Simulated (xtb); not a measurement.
xtb input (GFN-FF):

```bash
xtb mol.xyz --gfnff --opt tight --chrg 0 --uhf 0
```
mol.xyz:
```
3

C     -0.00000000    -0.00000000    -0.73641303
N      0.00000000     0.00000000     0.42763309
H      0.00000000     0.00000000     1.42504654
```

End of the output:

```
         :::::::::::::::::::::::::::::::::::::::::::::::::::::
         ::                     SUMMARY                     ::
         :::::::::::::::::::::::::::::::::::::::::::::::::::::
         :: total energy              -0.704859633906 Eh    ::
         :: gradient norm              0.000463833136 Eh/a0 ::
         ::.................................................::
         :: bond energy               -0.722888999131 Eh    ::
         :: angle energy               0.000000000000 Eh    ::
         :: torsion energy             0.000000000000 Eh    ::
         :: repulsion energy           0.040036601060 Eh    ::
         :: electrostat energy        -0.021603717230 Eh    ::
         :: dispersion energy         -0.000403518605 Eh    ::
         :: HB energy                  0.000000000000 Eh    ::
         :: XB energy                  0.000000000000 Eh    ::
         :: bonded atm energy          0.000000000000 Eh    ::
         :: external energy            0.000000000000 Eh    ::
         :: add. restraining           0.000000000000 Eh    ::
         :: total charge              -0.000000000000 e     ::
         :::::::::::::::::::::::::::::::::::::::::::::::::::::

           -------------------------------------------------
          |                Property Printout                |
           -------------------------------------------------

molecular dipole:
                 x           y           z       tot (Debye)
 q only:        0.000       0.000       0.178       0.453
           -------------------------------------------------
          |                Geometry Summary                 |
           -------------------------------------------------

      molecular mass/u    :       27.0253799
   center of mass at/Å    :        0.0000000      -0.0000000      -0.0529755
  moments of inertia/u·Å² :        0.1125508E-35   0.1089497E+02   0.1089497E+02
rotational constants/cm⁻¹ :        0.1497780E+38   0.1547285E+01   0.1547285E+01

 * 2 selected distances

     #   Z          #   Z                                           value/Å
     1   6 C        2   7 N                                       1.1537397 (max)
     2   7 N        3   1 H                                       1.0028952 (min)

 * 2 distinct bonds (by element types)

   Z      Z             #   av. dist./Å        max./Å        min./Å
   1 H    7 N           1     1.0028952     1.0028952     1.0028952
   6 C    7 N           1     1.1537397     1.1537397     1.1537397

optimized geometry written to: xtbopt.xyz

           -------------------------------------------------
          | TOTAL ENERGY               -0.704859633906 Eh   |
          | GRADIENT NORM               0.000463833136 Eh/α |
           -------------------------------------------------
########################################################################
[WARNING] Runtime exception occurred
-1- gfnff_setup: Could not read topology file.
########################################################################

------------------------------------------------------------------------
------------------------------------------------------------------------
 total:
 SCF:
Note: The following floating-point exceptions are signalling: IEEE_UNDERFLOW_FLAG IEEE_DENORMAL
normal termination of xtb
 ANC optimizer:
```
